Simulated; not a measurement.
Input (RI-MP2/cc-pV(Q+d)Z):
A basis named .json is the Basis Set Exchange file of that set.

Input:
```yaml
crystal:
  periodic: [false, false, false]
  atoms:
    - {symbol: C, position_ang: [0.01909113, 0.15267994, -1.32752912]}
    - {symbol: Cl, position_ang: [-0.01118660, 0.00667210, 0.64763898]}
    - {symbol: H, position_ang: [0.90111306, -0.49482969, -1.50763755]}
    - {symbol: H, position_ang: [-0.82548774, -0.53467571, -1.53705043]}
basis:
  gaussian:
    orbitals: cc-pV_Q+d_Z.json
    fitting: {mean_field: def2-universal-jkfit, correlation: cc-pVQZ-RIFIT.json}
total_charge: -1
magnetization: {spin_polarized: false}
correlation: {method: mp2, electrons: outside_noble_gas}
```

Output:

```
Functional definition: HF
integrals: 0.09 GiB planned
239 factors; integrals over basis functions are off by at most 4.3e0 eV
400 factors; integrals over basis functions are off by at most 7.5e-1 eV
mean field: 0.30 GiB planned
mean field evaluation 1: about -13563.8072 eV, gradient 1.8e1 eV
mean field evaluation 2: about -13564.6613 eV, gradient 7.6e0 eV
mean field evaluation 4: about -13564.8204 eV, gradient 5.3e-1 eV
mean field evaluation 8: about -13564.8250 eV, gradient 2.0e-6 eV
mean field -13564.82503231 eV, -498.4981253688 hartree, gradient 2.0e-6 eV, S^2 0.000000; 0 other end points of the search recorded, 0 dependent functions left out
6 core orbitals not correlated
reference -13564.82503231 eV, -498.4981253688 hartree; 7, 7 occupied and 166, 166 virtual orbitals, 400 factors
second order -11.12267784 eV of doubles, -0.00000000 eV of singles
Total energy: -13575.94771015 eV, -498.9068762403 hartree
```
